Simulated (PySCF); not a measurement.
`O=C/C=C\[O-]`, [C3H3O2]-, charge -1

Geometry (Å), atoms numbered from 1 in this order:
```xyz
8

O    -2.3666   -0.4911   -0.2206
C    -1.2982    0.0744    0.0542
C     0.0084   -0.3992   -0.1714
C     1.1759    0.3097    0.1736
O     1.3034    1.4195    0.7088
H    -1.3293    1.0765    0.5375
H     0.1286   -1.3726   -0.6406
H     2.1148   -0.2479   -0.0926
```

Total charge -1.

Computed with quadratic response CAM-B3LYP/aug-cc-pVTZ first hyperpolarisability, Taylor convention, gas phase in PySCF. Geometry: PBE0-D3(BJ)/def2-TZVP.

For a gas-phase anion, states above the detachment energy (about 2.4 eV, taken as minus the energy of the highest occupied orbital) lie in the continuum and depend on the basis.

Task: Give the tensor of the second harmonic β(−2ω;ω,ω) at 1907 nm in the axes of these coordinates.

Result: In au, Taylor convention; rows are the first index (the induced dipole):
```csv
,xx,yy,zz,xy,xz,yz
x,-147.8,-162.5,-118.5,+4.9,+2.5,-28.2
y,+9.5,+232.6,+92.0,-160.6,-26.8,-22.0
z,+4.7,-25.0,+180.8,-26.8,-118.7,+98.2
```
Norm of βᵢ = ⅓ Σⱼ (βᵢⱼⱼ + βⱼᵢⱼ + βⱼⱼᵢ): 566.8 au, hyper-Rayleigh value 222.5 au.

Timing: the PySCF run behind this (8 atoms in its input) needed 38 s of wall time on one thread of Arm Neoverse V1, with a peak memory of 0.9 GiB. The host was shared with other jobs.
